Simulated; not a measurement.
One start relaxed at several levels (unnamed code in def2-TZVP; correlated levels with the program's default frozen cores; r2SCANh unrestricted, CAM-B3LYP unrestricted, MP2 restricted, CCSD(T) restricted): hydrogen chloride, multiplicity 1.

```xyz
2

Cl     0.6294     0.0184     0.0053
H     -0.6294    -0.0184    -0.0053
```
Charge 0, spin multiplicity 1.

MP2 started from a stationary point reached with r2SCANh/def2-TZVP; CCSD(T) started from a stationary point reached with r2SCANh/def2-TZVP. Bonds are judged by distance (1.2 times the sum of covalent radii, 1.32 for bridging hydrogen, 1.5 where pieces are held stiffly; atoms across a flat four-ring of two O, N, S or halogen bridges, and doubly bridged s-block atoms, are not joined).

| level | first stationary point | lowering from it (kcal/mol) | final structure | point group | Cl–H bonds (Å) | lowest mode (cm⁻¹) | rough cost (core-s, shared machine) |
|---|---|---|---|---|---|---|---|
| r2SCANh | minimum | 0.0 | same bonds | C∞v | 1.277 | 3002 | 10 |
| CAM-B3LYP | minimum | 0.0 | same bonds | C∞v | 1.279 | 2985 | 9 |
| MP2 | minimum | 0.0 | same bonds | C∞v | 1.275 | 3041 | 6 (from a pre-relaxed start) |
| CCSD(T) | minimum | 0.0 | same bonds | C∞v | 1.279 | 2985 | 20 (from a pre-relaxed start) |

No other multiplicity that converged ends lower.
r2SCANh, CAM-B3LYP: At the end point <S²> = 0.00.
